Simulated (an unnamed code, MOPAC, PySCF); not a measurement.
Quantity: redistribution energy (mixed species minus the weighted end members), in kcal/mol, for 25 gas-phase cases. Each level is set beside frozen-core CCSD(T)/cc-pVTZ (unnamed code) at the same geometry; that level has limits of its own, so these are differences and not errors against nature. The cases were drawn at random from main-group species without core potentials whose T1 diagnostic is under 0.02 (0.04 for open shells) and whose DFT solution showed no instability where it was tested. HF, MP2 and DFT values come from PySCF or the unnamed code, semi-empirical ones (differences of heats of formation) from MOPAC.

```csv
case,reference level,PBE-D3(BJ)/def2-TZVP
1 of 3 Br replaced by OH of `BrB(Br)Br`,-1.90,-1.90
3 of 4 F replaced by SH of `[F][Ge]([F])([F])[F]`,0.02,-1.14
3 of 4 Cl replaced by OH of `Cl[Si](Cl)(Cl)Cl`,-0.99,-0.90
1 of 3 Br replaced by H of `[Br][Al]([Br])[Br]`,-2.14,-2.39
2 of 3 Br replaced by SH of `[Br][Al]([Br])[Br]`,-1.26,-1.39
2 of 3 NH2 replaced by SiH3 of `NB(N)N`,-10.6,-10.9
2 of 4 F replaced by H of `F[Si](F)(F)F`,3.62,2.83
3 of 4 NH2 replaced by H of `N[Si](N)(N)N`,4.67,4.53
2 of 4 F replaced by Cl of `[F][Ge]([F])([F])[F]`,-0.07,-0.73
2 of 3 F replaced by Br of `[F][Ga]([F])[F]`,-0.19,-0.74
2 of 4 Cl replaced by OH of `Cl[Si](Cl)(Cl)Cl`,-0.77,-0.61
3 of 4 OH replaced by NH2 of `O[Si](O)(O)O`,0.56,0.44
1 of 3 F replaced by SH of `FB(F)F`,1.61,0.89
1 of 3 F replaced by Br of `[F][Al]([F])[F]`,0.24,0.00
1 of 3 Cl replaced by SiH3 of `[Cl][Ga]([Cl])[Cl]`,-4.90,-5.98
2 of 4 Cl replaced by SH of `[Cl][Ge]([Cl])([Cl])[Cl]`,-0.74,-0.96
2 of 3 Cl replaced by NH2 of `[Cl][Al]([Cl])[Cl]`,-4.05,-3.73
2 of 4 F replaced by SH of `[F][Ge]([F])([F])[F]`,-0.58,-2.30
1 of 3 F replaced by H of `[F][Al]([F])[F]`,-3.39,-4.08
2 of 3 F replaced by SH of `FB(F)F`,2.97,2.18
1 of 3 NH2 replaced by SiH3 of `NB(N)N`,-7.54,-8.38
1 of 3 Cl replaced by NH2 of `[Cl][Al]([Cl])[Cl]`,-4.06,-3.79
2 of 4 Br replaced by OH of `Br[Si](Br)(Br)Br`,0.14,0.09
3 of 4 Cl replaced by SH of `[Cl][Ge]([Cl])([Cl])[Cl]`,0.01,-0.09
3 of 4 F replaced by Cl of `[F][Ge]([F])([F])[F]`,0.02,-0.46
```

```
level                    cases  mean signed difference  mean absolute difference  largest
-----------------------  -----  ----------------------  ------------------------  -------
B3LYP-D3(BJ)/def2-TZVP      11                   -0.08                      0.24    +0.58
PBE-D3(BJ)/def2-TZVP        25                   -0.41                      0.48    -1.72
ωB97X-D3(BJ)/def2-TZVP       6                   -0.25                      0.27    -0.84
frozen-core MP2/cc-pVTZ     25                   +0.20                      0.32    +0.97
B3LYP/3-21G                 25                   -1.90                      2.31    -4.51
B3LYP/6-311+G**             12                   -0.50                      0.71    -1.99
B3LYP/6-31G*                25                   -1.21                      1.22    -4.01
B3LYP/LANL2DZ               20                   -0.22                      1.74    -3.73
BP86/6-31G*                 25                   -1.21                      1.26    -3.69
M06-2X/6-31G*               25                   -0.64                      0.78    -1.88
PBE/6-31G*                  25                   -1.26                      1.32    -4.03
SVWN5/6-31G*                25                   -1.12                      1.36    -3.77
frozen-core MP2/6-31G*      25                   -0.45                      0.71    -1.83
HF/3-21G                    25                   -0.17                      1.58    -4.85
HF/6-31G*                   25                   -0.39                      0.78    +2.28
HF/STO-3G                   25                   -2.05                      2.62    -7.35
HF/cc-pVTZ                  25                   -0.21                      0.66    +3.30
AM1                         25                   +2.89                      3.91    +12.6
PM3                         25                   +0.90                      5.54    +14.9
PM6                         25                   -1.68                      2.80    -8.53
PM7                         25                   -2.43                      4.08    -18.5
```

PBE-D3(BJ)/def2-TZVP lies farthest off for 2 of 4 F replaced by SH of `[F][Ge]([F])([F])[F]` (-1.72 kcal/mol); 3 of 4 F replaced by SH of `[F][Ge]([F])([F])[F]` (-1.16 kcal/mol); 1 of 3 Cl replaced by SiH3 of `[Cl][Ga]([Cl])[Cl]` (-1.08 kcal/mol). It lies closest for 1 of 3 Br replaced by OH of `BrB(Br)Br` (0.00 kcal/mol); 2 of 4 Br replaced by OH of `Br[Si](Br)(Br)Br` (-0.05 kcal/mol); 3 of 4 Cl replaced by OH of `Cl[Si](Cl)(Cl)Cl` (+0.09 kcal/mol).
